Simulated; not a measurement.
in.yaml

```yaml
crystal:
  periodic: [false, false, false]
  atoms:
    - {symbol: Ta, position_ang: [0.000000, 0.000000, 0.000000]}
    - {symbol: O, position_ang: [0.000000, 0.000000, 1.683400]}
basis:
  gaussian: {orbitals: def2-SVP, fitting: {mean_field: def2-universal-jkfit}}
magnetization: {spin_polarized: true, initial_magnetization: 1}
correlation: {method: bccd, electrons: outside_noble_gas}
```

```sh
$ dft run in.yaml --threads 1 --pin off --events-out ev --progress --plain --max-ram 2393MiB
```

Roughly how long does this take on 1 thread of Intel Xeon 6975P-C, shared host, and how much host memory?

6.5 s wall and 0.15 GiB.

```
304 factors; integrals over basis functions are off by at most 9.3e-2 eV
mean field evaluation 1: about -3561.7297 eV, gradient 3.8e1 eV
mean field evaluation 2: about -3551.6461 eV, gradient 6.6e1 eV
mean field evaluation 4: about -3568.4167 eV, gradient 1.0e0 eV
mean field evaluation 8: about -3568.4792 eV, gradient 1.3e-1 eV
mean field evaluation 16: about -3567.4682 eV, gradient 3.1e0 eV
mean field evaluation 32: about -3551.6442 eV, gradient 6.6e1 eV
mean field evaluation 64: about -3567.7119 eV, gradient 2.1e-3 eV
mean field evaluation 96: about -3567.7460 eV, gradient 5.4e0 eV
mean field evaluation 128: about -3563.9717 eV, gradient 1.5e0 eV
mean field evaluation 160: about -3568.4802 eV, gradient 1.4e-2 eV
...
mean field -3568.49459356 eV, -131.1397575008 hartree, gradient 2.2e-6 eV, S^2 1.049612; 27 other end points of the search recorded, 0 dependent functions left out
determinant -3568.49459356 eV, -131.1397575008 hartree, with singles and doubles -3576.65286173 eV, -131.4395683260 hartree
determinant -3567.71189937 eV, -131.1109940200 hartree, with singles and doubles -3575.59819444 eV, -131.4008100183 hartree
determinant -3567.45814336 eV, -131.1016686585 hartree, with singles and doubles -3575.44908511 eV, -131.3953303513 hartree
determinant -3567.08607923 eV, -131.0879955539 hartree, with singles and doubles -3574.94237187 eV, -131.3767089832 hartree
determinant -3567.06195771 eV, -131.0871091043 hartree, with singles and doubles -3575.03258160 eV, -131.3800241298 hartree
determinant -3566.49561153 eV, -131.0662962663 hartree, with singles and doubles -3574.41849223 eV, -131.3574567616 hartree
determinant -3566.46590138 eV, -131.0652044384 hartree, with singles and doubles -3574.62676375 eV, -131.3651105986 hartree
determinant -3566.42920886 eV, -131.0638560132 hartree, with singles and doubles -3574.41618570 eV, -131.3573719980 hartree
determinant -3566.42708546 eV, -131.0637779795 hartree, with singles and doubles -3574.32854417 eV, -131.3541512312 hartree
determinant -3566.16939719 eV, -131.0543081104 hartree, with singles and doubles -3574.18713694 eV, -131.3489546114 hartree
determinant -3566.14318437 eV, -131.0533448069 hartree, with singles and doubles -3574.20773928 eV, -131.3497117334 hartree
determinant -3565.80986143 eV, -131.0410954149 hartree, with singles and doubles -3573.59313133 eV, -131.3271253078 hartree
determinant -3565.80253590 eV, -131.0408262067 hartree, with singles and doubles -3573.50975377 eV, -131.3240612392 hartree
determinant -3565.16686875 eV, -131.0174658696 hartree, with singles and doubles -3571.59084809 eV, -131.2535427559 hartree
5 core orbitals not correlated: weight in the atoms' cores, before any rotation towards them, 0.957 or more for the frozen orbitals, at most 0.036 for the correlated occupied ones
reference -3568.49459356 eV, -131.1397575008 hartree; 6, 5 occupied and 35, 36 virtual orbitals, 304 factors
second order -8.42868085 eV of doubles, -0.00000000 eV of singles
...
cycle  10  -8.09802032 eV  change    1.3e-3 eV  update   1.4e-3
cycle  11  -8.09716577 eV  change    8.5e-4 eV  update   9.4e-4
cycle  12  -8.09734458 eV  change   -1.8e-4 eV  update   6.2e-4
cycle  13  -8.09728463 eV  change    6.0e-5 eV  update   3.8e-4
cycle  14  -8.09713517 eV  change    1.5e-4 eV  update   1.9e-4
cycle  15  -8.09713778 eV  change   -2.6e-6 eV  update   1.1e-4
cycle  16  -8.09719644 eV  change   -5.9e-5 eV  update   6.9e-5
cycle  17  -8.09719575 eV  change    6.9e-7 eV  update   4.7e-5
cycle  18  -8.09723435 eV  change   -3.9e-5 eV  update   2.4e-5
cycle  19  -8.09723253 eV  change    1.8e-6 eV  update   1.3e-5
WARN: the results are in doubt because among natural orbitals full CI differs from the method by -0.134 eV
Total energy: -3576.59182608 eV, -131.4373253076 hartree
In doubt: among natural orbitals full CI differs from the method by -0.134 eV
```

The singles that turn the determinant into the Brueckner one have T1 = 0.070.
